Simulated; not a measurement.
Born–Oppenheimer molecular dynamics of C$_{2}$H$_{4}$OS (8 atoms, charge 0, multiplicity 1). It starts at the highest image of a converged band. Of that band: A vibrational analysis at the climbing image gives 2 clearly imaginary modes (1459i, 46i cm⁻¹): a point of higher order, so a lower path passes nearby.

These are results of an electronic-structure code, RKS PBE-D4/cc-pVDZ, not measurements.

* ensemble: NVE (velocity Verlet)
* time step: 0.5 fs
* steps asked: 200
* starting velocities drawn for: 100 K
* seed: 11157

First frame:

```xyz
8
Properties=species:S:1:pos:R:3
C 0.159 1.013 -0.052
C -0.031 -0.470 0.018
O 0.124 -1.119 1.113
S -0.497 -1.529 -1.259
H 1.015 1.305 0.586
H -0.746 1.504 0.365
H 0.306 1.368 -1.086
H -0.239 -2.129 0.259
```

Task: How far do the bonds stretch over the last three quarters of this one trajectory? (Pairs bonded in most of those frames.)

Result: 
```tsv
bond	mean (Å)	spread (Å)	shortest	longest
C1–C2	1.515	0.066	1.40	1.62
C1–H5	1.110	0.009	1.10	1.12
C1–H6	1.112	0.022	1.08	1.15
C1–H7	1.102	0.011	1.08	1.12
C2–O3	1.358	0.036	1.29	1.42
C2–S4	1.669	0.045	1.60	1.75
O3–H8	1.032	0.095	0.88	1.16
```

Mean temperature of the second half: 622 K. The conserved energy stayed within 1 meV per atom of its start (net change -0.17 meV per atom), so the integration is sound. The system heated up, since it started high on the potential surface and ran downhill. A run of 0.1 ps of so small a system gives no equilibrium averages. The orbitals stay closed-shell, which can raise the energy where a bond breaks towards radicals; this wasn't checked here.

The run took 3.8 min on 1 thread of Intel(R) Xeon(R) 6975P-C (Granite Rapids), on a shared host, peak memory 0.13 GiB.
